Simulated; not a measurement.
in.yaml

```yaml
crystal:
  periodic: [false, false, false]
  atoms:
    - {symbol: Ge, position_ang: [0.000006, -0.164187, 2.570072]}
    - {symbol: Si, position_ang: [-0.000013, -0.261137, 0.376882]}
    - {symbol: O, position_ang: [0.000021, -0.217096, -1.257726]}
    - {symbol: H, position_ang: [-0.000014, 0.642420, -1.689228]}
basis:
  gaussian: {orbitals: 6-31G}
total_charge: 1
magnetization: {spin_polarized: false, initial_magnetization: 2}
correlation: {method: ccsd, electrons: outside_noble_gas, diis_vectors: 12}
output: {forces: true}
```

```sh
$ dft run in.yaml --threads 1 --pin off --events-out ev --progress --plain --max-ram 2393MiB
```

Output:

```
497 factors; integrals over basis functions are off by at most 2.8e-4 eV
mean field evaluation 1: about -66360.5292 eV, gradient 6.0e1 eV
mean field evaluation 2: about -66360.5385 eV, gradient 6.0e1 eV
mean field evaluation 4: about -66368.2636 eV, gradient 1.4e1 eV
mean field evaluation 8: about -66368.9075 eV, gradient 2.8e-1 eV
mean field evaluation 16: about -66344.9435 eV, gradient 8.7e1 eV
mean field evaluation 32: about -66368.8948 eV, gradient 4.0e-1 eV
mean field evaluation 64: about -66366.7013 eV, gradient 1.6e-1 eV
mean field evaluation 96: about -66366.8387 eV, gradient 1.8e0 eV
mean field evaluation 128: about -66360.6770 eV, gradient 3.0e-1 eV
mean field evaluation 160: about -66365.8641 eV, gradient 2.7e-2 eV
mean field evaluation 192: about -66362.1007 eV, gradient 2.1e0 eV
mean field evaluation 224: about -66364.4008 eV, gradient 3.1e-1 eV
mean field evaluation 256: about -66366.1223 eV, gradient 3.9e-4 eV
mean field -66368.91376029 eV, -2439.0125942252 hartree, gradient 2.1e-6 eV, S^2 2.000000; 10 other end points of the search recorded, 0 dependent functions left out
mean field evaluation 288: about -66363.2051 eV, gradient 3.2e0 eV
determinant -66368.91376029 eV, -2439.0125942252 hartree, with singles and doubles -66374.94142428 eV, -2439.2341067912 hartree
determinant -66366.70259964 eV, -2438.9313355702 hartree, with singles and doubles -66372.38821904 eV, -2439.1402782293 hartree
determinant -66366.15655158 eV, -2438.9112686741 hartree, with singles and doubles -66371.71299331 eV, -2439.1154641412 hartree
determinant -66366.12225710 eV, -2438.9100083752 hartree, with singles and doubles -66372.53272360 eV, -2439.1455886737 hartree
determinant -66365.86411574 eV, -2438.9005218552 hartree, with singles and doubles -66372.24347960 eV, -2439.1349591528 hartree
determinant -66365.74328575 eV, -2438.8960814350 hartree, with singles and doubles -66371.91847971 eV, -2439.1230156271 hartree
20 core orbitals not correlated: weight in the atoms' cores, before any rotation towards them, 0.998 or more for the frozen orbitals, at most 0.001 for the correlated occupied ones
reference -66368.91376029 eV, -2439.0125942252 hartree; 8, 6 occupied and 25, 27 virtual orbitals, 497 factors
second order -5.50806257 eV of doubles, -0.03246961 eV of singles
cycle   1  -6.02801092 eV  change   -3.5e-4 eV  update   2.4e-3
cycle   2  -6.02795844 eV  change    5.2e-5 eV  update   1.8e-3
cycle   3  -6.02763300 eV  change    3.3e-4 eV  update   1.2e-3
cycle   4  -6.02823399 eV  change   -6.0e-4 eV  update   4.2e-4
cycle   5  -6.02871706 eV  change   -4.8e-4 eV  update   2.1e-4
cycle   6  -6.02872180 eV  change   -4.7e-6 eV  update   1.2e-4
cycle   7  -6.02866814 eV  change    5.4e-5 eV  update   5.1e-5
cycle   8  -6.02860358 eV  change    6.5e-5 eV  update   1.7e-5
cycle   9  -6.02859418 eV  change    9.4e-6 eV  update   7.3e-6
cycle  10  -6.02860019 eV  change   -6.0e-6 eV  update   3.2e-6
cycle  11  -6.02860192 eV  change   -1.7e-6 eV  update   1.3e-6
cycle  12  -6.02860161 eV  change    3.1e-7 eV  update   6.3e-7
cycle  13  -6.02860146 eV  change    1.5e-7 eV  update   2.2e-7
the calculation of the forces begins
Total energy: -66374.94236175 eV, -2439.2341412424 hartree
Atom 0 at     0.000006    -0.164187     2.570072 Å, force     0.000037     0.166700     3.512957 eV/Å
Atom 1 at    -0.000013    -0.261137     0.376882 Å, force    -0.000060    -0.873701    -1.226065 eV/Å
Atom 2 at     0.000021    -0.217096    -1.257726 Å, force     0.000019     0.176082    -0.822090 eV/Å
Atom 3 at    -0.000014     0.642420    -1.689228 Å, force     0.000005     0.530919    -1.464802 eV/Å
Dipole moment:    -0.000023     0.394128    -0.145346 e Å
```

Forces (eV/Å):
```
Ge   0.000  0.167  3.513
Si   0.000 -0.874 -1.226
O    0.000  0.176 -0.822
H    0.000  0.531 -1.465
```

Ran on 1 thread of Arm Neoverse V1, shared host: 9.5 s wall, 0.13 GiB peak host memory.
